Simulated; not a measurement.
Born–Oppenheimer molecular dynamics of CH4BCl (7 atoms, charge 0, multiplicity 1). It starts at the highest image of a converged band. Of that band: Neighbouring images differ by up to 4.1 eV, so the band resolves the path poorly. A vibrational analysis at the climbing image gives one clearly imaginary mode, 1200i cm⁻¹: a first-order saddle point.

Level of theory: RKS PBE-D4/def2-SVP.

| Item | Value |
| --- | --- |
| ensemble | NVE (velocity Verlet) |
| time step | 0.5 fs |
| steps asked | 200 |
| starting velocities drawn for | 300 K |
| seed | 8743 |

First frame:

```xyz
7
Properties=species:S:1:pos:R:3
B -0.350 0.077 0.535
H 0.731 0.278 1.146
C 1.728 0.024 0.070
H 1.786 -1.023 -0.281
H 1.724 0.756 -0.758
H 2.524 0.249 0.807
Cl -0.972 -0.362 -1.020
```

Task: How far do the bonds stretch over the last three quarters of this one trajectory? (Pairs bonded in most of those frames.)

Result: 
```tsv
bond	mean (Å)	spread (Å)	shortest	longest
B1–Cl7	1.770	0.070	1.67	1.86
H2–C3	1.121	0.068	1.01	1.23
C3–H4	1.108	0.022	1.07	1.15
C3–H5	1.109	0.032	1.05	1.16
C3–H6	1.110	0.037	1.05	1.18
```

Mean temperature of the second half: 1701 K. The conserved energy stayed within 0.36 meV per atom of its start (net change 0.072 meV per atom), so the integration is sound. The kinetic energy rose, since the run started high on the potential surface and went downhill. It ends in pieces (BCl + CH4), so much of that is their flight and rotation, not heat. A run of 0.1 ps of so small a system gives no equilibrium averages. The orbitals stay closed-shell, which can raise the energy where a bond breaks towards radicals; this wasn't checked here.

The run took 2 min on 1 thread of Intel(R) Xeon(R) 6975P-C (Granite Rapids), on a shared host, peak memory 0.12 GiB.
